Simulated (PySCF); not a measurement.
Two species compared at the same levels of theory.

First species: 4-methyl-1,3-pentadiene, C6H10.
Bonds: C1–C2 (double), C2–C3, C3–C4 (double), C4–C5, C4–C6. Hydrogens: H7, H8 on C1; H9 on C2; H10 on C3; H11, H12, H13 on C5; H14, H15, H16 on C6.

Second species: C6H8.
SMILES: `C#C/C=C\CC`

Levels: PBE0/def2-SVPD for dipole moment, HOMO energy, LUMO energy, HOMO–LUMO gap, static isotropic polarisability and electronic spatial extent ⟨r²⟩ about the centre of nuclear charge; TDDFT PBE0/def2-SVPD for lowest singlet excitation; TDA PBE0/def2-SVPD for lowest triplet excitation (Tamm–Dancoff); GFN2-xTB for rotational constant A and rotational constant C. Geometries: GFN2-xTB. Each structure is a single optimised conformer of the isolated species, non-relativistic unless stated; the electronic structure was computed with PySCF and density fitting.

The conformers computed, where there is a choice (atom-mapped SMILES and torsion angles):
- `[CH2:1]=[CH:2][CH:3]=[C:4]([CH3:5])[CH3:6]`: C1–C2–C3–C4 180°
- `[CH:1]#[C:2]/[CH:3]=[CH:4]\[CH2:5][CH3:6]`: C3–C4–C5–C6 122°

Question: Which has the higher T1 energy?

Answer: The second: 3.44 eV against 3.11 eV, a difference of 0.33 eV.

Question: Which has the higher HOMO–LUMO gap?

Answer: The second: 6.15 eV against 5.74 eV, a difference of 0.41 eV.

Question: Which has the higher static isotropic polarisability?

Answer: The first: 81.5 au against 73.8 au, a difference of 7.7 au.

Question: Which has the higher rotational constant C?

Answer: The second: 1.709 GHz against 1.596 GHz, a difference of 0.113 GHz.

Question: Which has the higher S1 energy?

Answer: The first: 5.58 eV against 5.49 eV, a difference of 0.09 eV.

Question: Which has the higher HOMO energy?

Answer: The first: -6.28 eV against -6.88 eV, a difference of 0.60 eV.

Question: Which of the two has the higher ⟨r²⟩, and by how much?

Answer: The first: 787 bohr² against 731 bohr², a difference of 56 bohr².

Question: Which of the two has the higher rotational constant A, and by how much?

Answer: The first: 7.828 GHz against 7.606 GHz, a difference of 0.222 GHz.

On the first: A dipole of 0.88 D is allowed in Cs, and pure rotational transitions are dipole-allowed. In wavenumbers S1 is 45000 cm⁻¹ (1 eV = 8065.54 cm⁻¹).

On the second: S1 lies 0.66 eV below the HOMO–LUMO gap; its leading configuration is HOMO−1→LUMO, weight 0.95. In atomic units the dipole is 0.34 e·bohr (1 au = 2.5417 D).

Of two timed runs behind this (TDDFT PBE0/def2-SVPD; inputs of 14 to 16 atoms), the shorter took 25 s of wall time and the longer 28 s, on one thread of Arm Neoverse V1 or Intel Xeon at 2.6 GHz. The hosts were shared with other jobs, which can slow a run.
